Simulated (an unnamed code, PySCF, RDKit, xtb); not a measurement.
# C2H2F+: a search for the lowest isomer, part 2 of 2

Given the formula C2H2F+ (charge +1) and nothing else, which arrangement of the atoms is the most stable in the gas at 200 K, and what are its properties?

xtb, the unnamed code and PySCF; isolated molecules. Earlier steps stand in the parts before.

### Step 13. Frequencies after a tight-binding relaxation (GFN2-xTB)

Input file start.xyz:

```xyz
5
c850
C     -0.188875     0.790739    -0.791300
C     -0.807208     0.336816     0.208870
F      0.404617     1.225931    -1.750189
H     -0.961451     0.967058     1.092712
H     -1.193003    -0.689434     0.198066
```

On the command line:

```bash
$ xtb start.xyz --gfn 2 --ohess tight --chrg 1
```

The program printed (excerpt; [...] marks lines left out):

```text
* xtb version 6.7.1
[...]
          :  # basis functions                  14          :
[...]
          :  # electrons                        16          :
[...]
          :  Hamiltonian                  GFN2-xTB          :
[...]
          :  net charge                          1          :
          :  unpaired electrons                  0          :
[...]
   *** convergence criteria satisfied after 9 iterations ***
[...]
   *** GEOMETRY OPTIMIZATION CONVERGED AFTER 8 ITERATIONS ***
[...]
   *** convergence criteria satisfied after 3 iterations ***
[...]
         ::                     SUMMARY                     ::
         :::::::::::::::::::::::::::::::::::::::::::::::::::::
         :: total energy              -9.422938540966 Eh    ::
         :: gradient norm              0.000533773341 Eh/a0 ::
         :: HOMO-LUMO gap              3.649360738437 eV    ::
         ::.................................................::
         :: SCC energy                -9.568972018402 Eh    ::
         :: -> isotropic ES            0.148947859946 Eh    ::
         :: -> anisotropic ES         -0.017099208204 Eh    ::
         :: -> anisotropic XC          0.005885422078 Eh    ::
         :: -> dispersion             -0.000904939419 Eh    ::
         :: repulsion energy           0.146033477436 Eh    ::
         :: add. restraining           0.000000000000 Eh    ::
         :: total charge               1.000000000000 e     ::
         :::::::::::::::::::::::::::::::::::::::::::::::::::::
[...]
         8        2.0000           -0.7403232             -20.1452 (HOMO)
         9                         -0.6062116             -16.4959 (LUMO)
[...]
     #   Z          covCN         q      C6AA      α(0)
     1   6 C        1.766     0.333    23.827     7.892
     2   6 C        2.828    -0.086    30.140     8.996
     3   9 F        0.785     0.129     8.339     3.411
     4   1 H        0.924     0.312     0.674     1.284
     5   1 H        0.924     0.312     0.673     1.283
[...]
          | TOTAL ENERGY               -9.422938540967 Eh   |
          | TOTAL ENTHALPY             -9.390114169027 Eh   |
          | TOTAL FREE ENERGY          -9.418064703239 Eh   |
          | GRADIENT NORM               0.000533245655 Eh/α |
[...]
```

Hardware: 2 threads of Intel Xeon at 2.50GHz (Skylake/Cascade Lake), shared host.

### Step 14. Electronic excitations (TD-B3LYP/def2-SVPD)

An in-house driver calls PySCF's response routines at TD-B3LYP/def2-SVPD; it has no typed input.

The program printed:

```text
coarse grid: 4504 points
cycle   1  E = -176.5783956773  dE =  8.958e-01  |g| = 5.604e-01  |ddm| = 2.731e+00
cycle   2  E = -176.3586799650  dE =  2.197e-01  |g| = 1.097e+00  |ddm| = 1.467e+00
cycle   3  E = -176.6580947701  dE = -2.994e-01  |g| = 1.020e-01  |ddm| = 1.079e+00
cycle   4  E = -176.6593127454  dE = -1.218e-03  |g| = 8.611e-02  |ddm| = 1.485e-01
cycle   5  E = -176.6606358263  dE = -1.323e-03  |g| = 1.308e-02  |ddm| = 5.144e-02
cycle   6  E = -176.6606762479  dE = -4.042e-05  |g| = 2.239e-03  |ddm| = 1.150e-02
cycle   7  E = -176.6606777238  dE = -1.476e-06  |g| = 5.816e-04  |ddm| = 3.340e-03
final grid: 44768 points
cycle   8  E = -176.6874774060  dE = -1.093e-05  |g| = 1.649e-03  |ddm| = 2.396e-02
cycle   9  E = -176.6874766920  dE =  7.140e-07  |g| = 2.513e-03  |ddm| = 3.435e-03
cycle  10  E = -176.6874779975  dE = -1.306e-06  |g| = 4.776e-04  |ddm| = 2.035e-03
cycle  11  E = -176.6874780488  dE = -5.124e-08  |g| = 6.666e-05  |ddm| = 5.021e-04
cycle  12  E = -176.6874780491  dE = -2.829e-10  |g| = 6.130e-05  |ddm| = 1.140e-04
cycle  13  E = -176.6874780499  dE = -8.378e-10  |g| = 9.664e-06  |ddm| = 5.931e-05
converged SCF energy = -176.6874780499

Static polarisability (au): isotropic 20.149, principal 14.320 15.973 30.154

Singlet excitations
state   eV       nm        f      main configurations
  1   3.5340    350.8   0.00000   H->L 1.00
  2   7.8804    157.3   0.00060   H-1->L 0.53, H->L+1 0.47
  3   8.6055    144.1   0.04122   H->L+2 0.99
  4  10.3177    120.2   0.05131   H-2->L 0.96
  5  10.6913    116.0   0.00000   H-3->L 0.99
  6  10.9856    112.9   0.90382   H->L+1 0.48, H-1->L 0.44
  7  11.1402    111.3   0.00000   H-1->L+1 0.99
  8  11.2745    110.0   0.00232   H->L+3 0.96

Triplet excitations (Tamm-Dancoff, eV): 2.9580 5.6549 7.1375
```

The roots found:

```csv
excited state,energy (eV),strength
1,3.534,0.0000
2,7.880,0.0006
3,8.605,0.0412
4,10.318,0.0513
5,10.691,0.0000
6,10.986,0.9038
7,11.140,0.0000
8,11.274,0.0023
```

### Step 15. NMR shieldings (GIAO PBE0/pcSseg-1)

An in-house driver calls PySCF's response routines at GIAO PBE0/pcSseg-1; it has no typed input.

The program printed:

```text
coarse grid: 4504 points
cycle   1  E = -176.5006808322  dE =  9.195e-01  |g| = 5.585e-01  |ddm| = 1.978e+00
cycle   2  E = -176.3391225305  dE =  1.616e-01  |g| = 1.004e+00  |ddm| = 9.230e-01
cycle   3  E = -176.5773858562  dE = -2.383e-01  |g| = 9.000e-02  |ddm| = 6.151e-01
cycle   4  E = -176.5783855572  dE = -9.997e-04  |g| = 7.656e-02  |ddm| = 1.018e-01
cycle   5  E = -176.5793916965  dE = -1.006e-03  |g| = 1.263e-02  |ddm| = 3.610e-02
cycle   6  E = -176.5794240919  dE = -3.240e-05  |g| = 2.327e-03  |ddm| = 6.622e-03
cycle   7  E = -176.5794256913  dE = -1.599e-06  |g| = 5.189e-04  |ddm| = 2.080e-03
final grid: 44768 points
cycle   8  E = -176.6030059276  dE = -9.761e-06  |g| = 2.476e-03  |ddm| = 8.960e-03
cycle   9  E = -176.6030058263  dE =  1.013e-07  |g| = 2.740e-03  |ddm| = 3.054e-03
cycle  10  E = -176.6030073350  dE = -1.509e-06  |g| = 8.613e-04  |ddm| = 1.727e-03
cycle  11  E = -176.6030074577  dE = -1.227e-07  |g| = 7.390e-05  |ddm| = 4.969e-04
cycle  12  E = -176.6030074583  dE = -5.251e-10  |g| = 6.115e-05  |ddm| = 8.936e-05
cycle  13  E = -176.6030074592  dE = -9.267e-10  |g| = 8.848e-06  |ddm| = 4.203e-05
converged SCF energy = -176.6030074592

GIAO shielding tensors (ppm)
atom      isotropic    diamagn.    paramagn.     s11        s22        s33       span
  0 C      -90.624     260.588    -351.212   -127.999   -105.440    -38.434     89.564
  1 C      164.153     259.458     -95.304     84.653    170.669    237.138    152.485
  2 F       71.482     466.233    -394.751   -102.443     -1.878    318.765    421.208
  3 H       23.833      24.503      -0.670     21.647     21.981     27.871      6.224
  4 H       23.833      25.546      -1.713     21.647     21.980     27.874      6.227
```

Isotropic shieldings (absolute, not shifts):

```csv
atoms,shielding (ppm)
C1,-90.6
C2,164.2
F3,71.5
H4,23.83
H5,23.83
```

### Step 16. One electron fewer at the same geometry (PBE0/def2-TZVPD)

Input file input.yaml:

```yaml
crystal:
  periodic: [false, false, false]
  atoms:
    - {symbol: C, position_ang: [-0.188875, 0.790739, -0.791300]}
    - {symbol: C, position_ang: [-0.807208, 0.336816, 0.208870]}
    - {symbol: F, position_ang: [0.404617, 1.225931, -1.750189]}
    - {symbol: H, position_ang: [-0.961451, 0.967058, 1.092712]}
    - {symbol: H, position_ang: [-1.193003, -0.689434, 0.198066]}
basis:
  gaussian: {orbitals: def2-TZVPD}
magnetization: {spin_polarized: true, initial_magnetization: 1}
hamiltonian: {xc: pbe0}
total_charge: 2
```

On the command line:

```bash
$ dft run input.yaml --threads 2 --pin off --max-ram 4350MiB --events-out events.jsonl --progress --plain --runs-dir runs
```

The program printed:

```text
Warning: RAYON_NUM_THREADS=2 ignored (pool sized by the plan → 2); use --threads N
[... 2 set-up lines as earlier in the session ...]
  parameter a = 0.25
  parameter kappa = 0.804
  parameter beta = 0.06672455060314922
  exchange = (1 - a)*pbe_x(kappa = kappa, mu = beta*pi^2/3) + a*exact_x
  correlation = pbe_c(beta = beta)
647 factors; their error is unknown
mean field evaluation 1: about -4777.4503 eV, gradient 6.4e1 eV
mean field evaluation 2: about -4727.0219 eV, gradient 1.3e2 eV
mean field evaluation 4: about -4788.7504 eV, gradient 4.2e0 eV
mean field evaluation 8: about -4788.8247 eV, gradient 1.1e-1 eV
mean field evaluation 16: about -4788.8273 eV, gradient 9.8e-5 eV
mean field -4788.82727694 eV, -175.9861564439 hartree, gradient 2.5e-5 eV, S^2 0.752625; 0 other end points of the search recorded, 0 dependent functions left out
reference -4788.82729787 eV, -175.9861572131 hartree; 11, 10 occupied and 121, 122 virtual orbitals, 647 factors
Total energy: -4788.82729787 eV, -175.9861572131 hartree
```

Wall time 4.5 s (2 threads of Intel Xeon at 2.50GHz (Skylake/Cascade Lake), shared host).

Difference from the parent: 19.37 eV.

### Step 17. One electron more at the same geometry (PBE0/def2-TZVPD)

Input file input.yaml:

```yaml
basis:
  gaussian:
    orbitals: def2-TZVPD
crystal:
  periodic: [false, false, false]
  atoms:
    - {symbol: C, position_ang: [-0.188875, 0.790739, -0.791300]}
    - {symbol: C, position_ang: [-0.807208, 0.336816, 0.208870]}
    - {symbol: F, position_ang: [0.404617, 1.225931, -1.750189]}
    - {symbol: H, position_ang: [-0.961451, 0.967058, 1.092712]}
    - {symbol: H, position_ang: [-1.193003, -0.689434, 0.198066]}
magnetization:
  spin_polarized: true
  initial_magnetization: 1
hamiltonian:
  xc: {name: PBE0}
scf:
  lower_state_search: off
```

On the command line:

```bash
$ dft run input.yaml --threads 2 --pin off --max-ram 4350MiB --events-out events.jsonl --progress --plain --runs-dir runs
```

The program printed (excerpt; [...] marks lines left out):

```text
Warning: RAYON_NUM_THREADS=2 ignored (pool sized by the plan → 2); use --threads N
[... 2 set-up lines as earlier in the session ...]
[...]
647 factors; their error is unknown
[...]
mean field -4815.85571503 eV, -176.9794332233 hartree, gradient 5.7e-6 eV, S^2 0.760297; 0 other end points of the search recorded, 0 dependent functions left out
reference -4815.85574378 eV, -176.9794342798 hartree; 12, 11 occupied and 120, 121 virtual orbitals, 647 factors
Total energy: -4815.85574378 eV, -176.9794342798 hartree
Checks for a lower state left out: stability, starts, cluster_reference, orbital_swaps, neighbouring_geometries, increment
```

Run time: 2.7 s. Hardware: 2 threads of Intel Xeon at 2.50GHz (Skylake/Cascade Lake), shared host.

Parent less the species with the added electron: 7.66 eV.

### Step 18. The triplet at the same geometry (PBE0/def2-TZVPD)

Changes to input.yaml since step 17:

```diff
@@ -1,4 +1 @@
-basis:
-  gaussian:
-    orbitals: def2-TZVPD
 crystal:
@@ -11,8 +8,10 @@
     - {symbol: H, position_ang: [-1.193003, -0.689434, 0.198066]}
+basis:
+  gaussian:
+    orbitals: def2-TZVPD
+hamiltonian:
+  xc: pbe0
+total_charge: 1
 magnetization:
   spin_polarized: true
-  initial_magnetization: 1
-hamiltonian:
-  xc: {name: PBE0}
-scf:
-  lower_state_search: off
+  initial_magnetization: 2
```

On the command line:

```bash
$ dft run input.yaml --threads 2 --pin off --max-ram 4350MiB --events-out events.jsonl --progress --plain --runs-dir runs
```

The program printed (excerpt; [...] marks lines left out):

```text
Warning: RAYON_NUM_THREADS=2 ignored (pool sized by the plan → 2); use --threads N
[... 7 set-up lines as earlier in the session ...]
647 factors; their error is unknown
mean field evaluation 1: about -4800.4688 eV, gradient 3.9e1 eV
mean field evaluation 2: about -4799.8429 eV, gradient 4.4e1 eV
mean field evaluation 4: about -4805.3278 eV, gradient 9.6e-1 eV
mean field evaluation 8: about -4805.3345 eV, gradient 4.8e-2 eV
mean field evaluation 16: about -4805.3388 eV, gradient 1.1e-5 eV
mean field -4805.33876114 eV, -176.5929422962 hartree, gradient 1.1e-5 eV, S^2 2.005639; 0 other end points of the search recorded, 0 dependent functions left out
reference -4805.33878786 eV, -176.5929432783 hartree; 12, 10 occupied and 120, 122 virtual orbitals, 647 factors
Total energy: -4805.33878786 eV, -176.5929432783 hartree
```

It took 3.9 s on 2 threads of Intel Xeon at 2.50GHz (Skylake/Cascade Lake), shared host.

It lies 2.86 eV above the singlet.

### Step 19. Stability of the closed-shell solution (PBE0/def2-SVP)

Input file job.py:

```python
from pyscf import gto, dft

system = gto.M(
    atom=[
    ('C', (-0.188875, 0.790739, -0.791300)),
    ('C', (-0.807208, 0.336816, 0.208870)),
    ('F', (0.404617, 1.225931, -1.750189)),
    ('H', (-0.961451, 0.967058, 1.092712)),
    ('H', (-1.193003, -0.689434, 0.198066)),
],
    verbose=3,
    max_memory=3100,
    spin=0,
    charge=1,
    basis='def2-svp',
)

calc0 = dft.RKS(system)
calc0.xc = 'pbe0'
calc0 = calc0.density_fit(auxbasis='def2-universal-jkfit')
calc0.max_cycle = 100
calc0.grids.level = 3
calc0.kernel()
if not calc0.converged:
    calc0 = calc0.newton().run(calc0.mo_coeff, calc0.mo_occ)

e_tot = calc0.e_tot
print('Final energy', e_tot)
mo_i, mo_e, stable_i, stable_e = calc0.stability(internal=True, external=True, return_status=True)
print('stable: internal', stable_i, 'external', stable_e)
```

On the command line:

```bash
$ OMP_NUM_THREADS=2 python job.py
```

The program printed:

```text
converged SCF energy = -176.488247823046
Final energy -176.48824782304612
<class 'pyscf.df.df_jk.DFRKS'> wavefunction is stable in the internal stability analysis
<class 'pyscf.df.df_jk.DFRKS'> wavefunction is stable in the real -> complex stability analysis
<class 'pyscf.df.df_jk.DFRKS'> wavefunction is stable in the RHF/RKS -> UHF/UKS stability analysis
stable: internal True external True
```

Hardware: 2 threads of Intel Xeon at 2.50GHz (Skylake/Cascade Lake), shared host.

### Step 20. Summary of results

This closing draws on all 2 parts.

| quantity | value |
| --- | --- |
| lowest structure found | C=[C+]F, singlet, C2v |
| next finalist | C=[C+]F, triplet, 34.9 kcal/mol higher in G |
| share at equilibrium, among the finalists | 100.0 % |
| funnel | 8 starts, 4 minima at GFN2-xTB, 7 screening runs, 3 relaxed, 3 ranked |
| harmonic wavenumbers, lowest and highest (r2SCAN-D4/def2-TZVP) | 326 and 3121 cm⁻¹ |
| rotational constants, same geometry | 9.296, 0.3177, 0.3072 cm⁻¹ |
| HOMO energy (PBE0/def2-TZVPD) | -16.38 eV |
| LUMO energy (PBE0/def2-TZVPD) | -10.29 eV |
| HOMO–LUMO gap (PBE0/def2-TZVPD) | 6.09 eV |
| lowest excitation (TD-B3LYP/def2-SVPD) | 3.53 eV (f = 0.000) |
| strongest of the states computed, same level | 10.99 eV (f = 0.904) |
| lowest triplet excitation, same level, Tamm-Dancoff | 2.96 eV |
| vertical ionisation energy | 19.37 eV |
| vertical recombination energy (electron added) | 7.66 eV |
| vertical triplet less singlet | +2.86 eV |

What this shows: `C=[C+]F` comes out lowest. The margin of 34.9 kcal/mol over the next finalist is beyond the usual error of the last level; it says nothing of structures that weren't ranked. r2SCAN-D4/def2-SVP, r2SCAN-D4/def2-TZVP, HF/def2-TZVPP and MP2/def2-TZVPP already put its bonding pattern lowest among the structures in one piece. A large T1 diagnostic among the finalists warns that one reference determinant may not suffice. It concerns: the winner; the finalist [C]1C[F+]1 (singlet). Lowest found is not proven lowest: the search is finite, and each finalist counts with one conformer.
